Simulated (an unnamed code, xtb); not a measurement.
## A geometry optimisation of C4H2 with r2SCAN-D4/def2-SVP

The starting geometry of this gas-phase singlet has its atoms placed at random.

```xyz
6

C     0.5853    0.3451   -0.8135
C    -1.0307   -0.6801   -0.5695
C     0.4709    1.5410    0.6435
C    -0.1470   -2.1056    0.4854
H     0.7058   -1.6544    1.1354
H    -0.2026   -1.4802   -1.3761
```

Task: Guess where an optimisation with r2SCAN-D4/def2-SVP ends from this start.

Result: It ends as `[C]=C1C=C1`. Contacts that close: C1–C2 (1.93 → 1.48 Å), C1–C3 (1.89 → 1.30 Å), C1–C4 (2.87 → 1.48 Å), C2–C4 (1.98 → 1.29 Å), C2–H6 (1.41 → 1.09 Å).

The energy falls by 13.68 eV over 14 steps:

| step | E − E(last) (eV) |
| --- | --- |
| 1 | 13.683 |
| 2 | 8.789 |
| 4 | 2.785 |
| 5 | 1.245 |
| 7 | 0.454 |
| 8 | 0.129 |
| 10 | 0.041 |
| 11 | 0.005 |
| 13 | 0.000 |
| 14 | 0.000 |

Final geometry (Å):

```xyz
6

C     0.2166    0.1386   -0.0009
C    -0.2740   -1.0611   -0.7228
C     0.4572    1.4125    0.1287
C     0.2146   -1.2724    0.4577
H     0.4980   -1.8915    1.3051
H    -0.7306   -1.3602   -1.6628
```

From the same start GFN2-xTB reaches the same bonding as this run.

From so rough a start the end depends on the optimiser's path, so another program may land elsewhere. No frequencies were run, so the end isn't proven a minimum. Run with the unnamed code, 7.5 s on 2 threads of Intel(R) Xeon(R) Platinum 8488C (Sapphire Rapids) (shared host).
